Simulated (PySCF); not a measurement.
Compound: C4H10N (doublet state).
Atom-mapped SMILES: `[CH2:1][NH:2][CH:3]([CH3:4])[CH3:5]` (hydrogens: H6, H7 on C1; H8 on N2; H9 on C3; H10, H11, H12 on C4; H13, H14, H15 on C5)

Cartesian coordinates in Å at the GFN2-xTB level; atoms count from 1:
```
atom  x, y, z in Å
C1     2.1757   -0.0255   -0.2441
N2     0.9127   -0.5861   -0.3758
C3    -0.1908   -0.0219    0.3705
C4    -0.6456    1.3274   -0.2013
C5    -1.3428   -1.0239    0.3845
H6     2.4593    0.2678    0.7502
H7     2.9342   -0.4136   -0.8973
H8     0.6686   -0.8096   -1.3327
H9     0.1688    0.1328    1.3944
H10   -1.4248    1.7615    0.4197
H11   -1.0357    1.1992   -1.2097
H12    0.1975    2.0135   -0.2404
H13   -1.7202   -1.1803   -0.6244
H14   -2.1555   -0.6546    1.0040
H15   -1.0059   -1.9787    0.7804
```

The hyperfine couplings belong to this conformer and change with its torsions.

Method: PySCF, UKS B3LYP, pcH-1 on C H N, non-relativistic, mean-field spin-orbit, GIAO. One conformer (not necessarily the lowest) at the GFN2-xTB geometry, without solvent, vibrations or thermal averaging. A GFN2-xTB geometry isn't a minimum of the functional, and hyperfine couplings can be far from their values at a DFT geometry. Stability of the SCF solution: not tested.

**Question.** Break the g tensor into its mass correction, gauge correction and orbital-Zeeman/spin–orbit terms.

**Answer.** 
```csv
Δg (ppm),1,2,3
relativistic mass correction,-172,-172,-172
gauge correction,6,38,33
orbital Zeeman/spin–orbit,-3,610,1363
total,-170,476,1223
```

So g = 2.00215, 2.00280, 2.00354 and g_iso = 2.00283; the tensor is rhombic: the two nearest values differ by 46 % of g3 − g1. Axes: g2 points within 15° of the C1–N2 bond.

**Question.** What are the electron Larmor frequencies g μB B/h along the three axes at 3350 mT?

**Answer.** 93.8756, 93.9059, 93.9409 GHz for g1, g2 and g3, a range of 65.3 MHz.

**Question.** What effective moment and Curie constant follow for a powder?

**Answer.** With the mean of g² = 4.0113 and S(S+1) = 0.75: μ_eff = √(⟨g²⟩S(S+1)) = 1.735 μB and χT = 0.12505·⟨g²⟩·S(S+1) = 0.376 cm³ K/mol (cgs; spin-Hamiltonian part alone).

**Question.** How much does each term add to the isotropic shift?

**Answer.** The orbital-Zeeman/spin–orbit term 657, the mass correction -172 and the gauge correction 25 ppm, for a total of 510 ppm. The orbital-Zeeman/spin–orbit term is the largest in size. The mass correction is the same along every axis, so the anisotropy comes from the other two: their spans along these axes are 33 (gauge) and 1366 ppm (orbital Zeeman/spin–orbit).

**Question.** In a frozen sample, at which fields do the three g values resonate at 9.5, 34, 94 and 263 GHz (hyperfine left aside), and which band first spreads them over more than twice a line width of 0.3 mT?

**Answer.** 
```tsv
band	GHz	B(g3) mT	B(g2) mT	B(g1) mT	spread mT
X	9.5	338.78	338.90	339.01	0.24
Q	34.0	1212.46	1212.92	1213.31	0.84
W	94.0	3352.11	3353.36	3354.44	2.33
J	263.0	9378.77	9382.26	9385.29	6.52
```

The spread grows in proportion to the frequency. Q band is the first where it exceeds 0.6 mT.

The largest Mulliken spin populations are on C1 (+0.85) and N2 (+0.19). The angles at C1 add up to 350.4°, so it is slightly pyramidal.

The HOMO–LUMO gaps are 5.07 eV among the α and 6.96 eV among the β orbitals.

Timing: the PySCF run behind this (15 atoms in its input) took 46 s of wall time on one thread of Arm Neoverse V1, with a peak memory of 0.81 GiB. The host was shared, so the time is rough.
